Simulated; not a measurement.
Rhombohedral A7 Sb

Method: PBE-D3(BJ) (PAW).

Cell: relaxed at this level.

```json
{
 "interlayer_binding_energy": "46.4 meV/Å²",
 "layer_repeat_distance": "3.680 Å",
 "gap_between_the_layers": "2.153 Å"
}
```

Spin–orbit coupling is not included.
